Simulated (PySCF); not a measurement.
# BH2F (SMILES [H]B([H])F) at 4 levels

We compute a comparison of 4 runs (M06-2X/STO-6G, UPBE0/STO-6G, MP2/STO-6G, FCI/STO-6G) of BH2F. 

The results are computed with PySCF 2.14.0.

9 further runs of the same task are left out: 9 set aside as unsound or not needed.

### 1 The molecule

The species is BH2F (4 atoms), meant as a singlet with charge 0. SMILES: `[H]B([H])F`. The B1–H3 distance was set to 1.406 Å, away from the relaxed value.

Bond lengths: B1–F4 1.306 Å, B1–H2 1.171 Å. Angles: H2–B1–F4 117.3°. A long bond or contact: B1–H3 1.406 Å.

### 2 The energy at M06-2X/STO-6G (run 1)

The input, calc.py:

```python
from pyscf import gto, dft

mol = gto.Mole()
mol.atom = [
    ('B', (0.151660, -0.151026, 0.004611)),
    ('H', (1.320090, -0.234196, 0.019641)),
    ('H', (-0.578270, 1.050180, -0.019450)),
    ('F', (-0.528470, -1.265626, 0.007241)),
]
mol.basis = 'sto-6g'
mol.spin = 0
mol.verbose = 3
mol.max_memory = 1860
mol.charge = 0
mol.build()

mf = dft.RKS(mol, xc='m06-2x')
mf.grids.level = 5
mf.conv_tol = 1e-10
mf.kernel()
if not mf.converged:
    mf = mf.newton().run(mf.mo_coeff, mf.mo_occ)

e_tot = mf.e_tot
print('E = %.10f Eh' % e_tot)
```

On the command line:

```
$ OMP_NUM_THREADS=1 python calc.py
```

The program printed:

```text
converged SCF energy = -125.289893476728
E = -125.2898934767 Eh
```

Wall time 2.2 s (1 thread of Intel Xeon Platinum 8488C (Sapphire Rapids), shared host); peak memory 0.17 GiB.

### 3 A single-point energy at UPBE0/STO-6G (run 2)

The input, job.py:

```python
from pyscf import gto, dft

mol = gto.M(
    atom='''
B      0.286596    -0.285398     0.008714
H      2.494609    -0.442566     0.037116
H     -1.092772     1.984553    -0.036755
F     -0.998664    -2.391687     0.013684
''',
    basis='sto-6g',
    max_memory=1860,
    unit='bohr',
    charge=0,
    verbose=3,
)

mf = dft.UKS(mol)
mf.xc = 'pbe0'
mf.grids.level = 5
mf.conv_tol = 1e-10
mf.kernel()
if not mf.converged:
    mf = mf.newton().run(mf.mo_coeff, mf.mo_occ)
for _ in range(3):
    mo, _, stable, _ = mf.stability(return_status=True)
    if stable:
        break
    mf.kernel(mf.make_rdm1(mo, mf.mo_occ))

energy = mf.e_tot
print('Final energy', energy)
```

On the command line:

```
$ OMP_NUM_THREADS=1 python job.py
```

The program printed:

```text
converged SCF energy = -125.208233980774  <S^2> = 1.9380053e-12  2S+1 = 1
<class 'pyscf.dft.uks.UKS'> wavefunction is stable in the internal stability analysis
Final energy -125.20823398077405
```

Run time: 5.1 s. Hardware: 1 thread of Intel Xeon Platinum 8488C (Sapphire Rapids), shared host; peak memory 0.32 GiB.

Run 3 isn't shown in full; the table further down has it.

### 4 A single-point energy at FCI/STO-6G (run 4)

The input, run.py:

```python
from pyscf import gto, scf, mcscf

molecule = gto.M(
    atom=[
    ('B', (0.151660, -0.151026, 0.004611)),
    ('H', (1.320090, -0.234196, 0.019641)),
    ('H', (-0.578270, 1.050180, -0.019450)),
    ('F', (-0.528470, -1.265626, 0.007241)),
],
    verbose=3,
    charge=0,
    spin=0,
    max_memory=1860,
    basis='sto-6g',
)

mf = scf.RHF(molecule)
mf.conv_tol = 1e-10
mf.kernel()
if not mf.converged:
    mf = mf.newton().run(mf.mo_coeff, mf.mo_occ)

cas = mcscf.CASCI(mf, mf.mo_coeff.shape[-1] - 2, (molecule.nelec[0] - 2, molecule.nelec[1] - 2))  # full CI above the frozen core
cas.fix_spin_(ss=0.0)
cas.kernel()
etot = cas.e_tot
print('E = %.10f Eh' % etot)
```

On the command line:

```
$ OMP_NUM_THREADS=1 python run.py
```

The program printed:

```text
converged SCF energy = -124.757021841444
CASCI E = -124.847583808282  E(CI) = -42.0161073063077  S^2 = 0.0000000
E = -124.8475838083 Eh
```

Run time: 0.95 s. Hardware: 1 thread of Intel Xeon Platinum 8488C (Sapphire Rapids), shared host; peak memory 0.13 GiB.

### 5 All runs side by side

```csv
run,level,follow instability,integration grid,energy (Eh),dipole moment (D) of the reference,HOMO energy (eV),LUMO energy (eV),wall time
1,M06-2X/STO-6G,–,5,-125.289893,0.29,-7.93,3.59,2.2 s
2,UPBE0/STO-6G,yes,5,-125.208234,0.37,-6.36,2.33,5.1 s
3,MP2/STO-6G,–,–,-124.823230,0.23,-10.53,7.37,0.66 s
4,FCI/STO-6G,–,–,-124.847584,0.23,-10.53,7.37,0.95 s
```

### 6 Results

| quantity | value |
| --- | --- |
| run 4: total energy | -124.84758 Eh |
| run 4: dipole moment (Hartree–Fock density) | 0.23 D |
| run 4: HOMO energy (Hartree–Fock orbitals) | -10.53 eV |
| run 4: LUMO energy (Hartree–Fock orbitals) | 7.37 eV |
| run 4: HOMO–LUMO gap (Hartree–Fock orbitals) | 17.89 eV |
| run 4: correlation energy (2 core orbitals frozen) | -90.6 mEh |

Against full CI in this basis: MP2 +24.4 mEh. Totals of different functionals can't be ranked against each other. In runs 1, 2, 3, 4 the basis is minimal, so the values are rough. All runs together took 8.9 s, the longest 5.1 s.
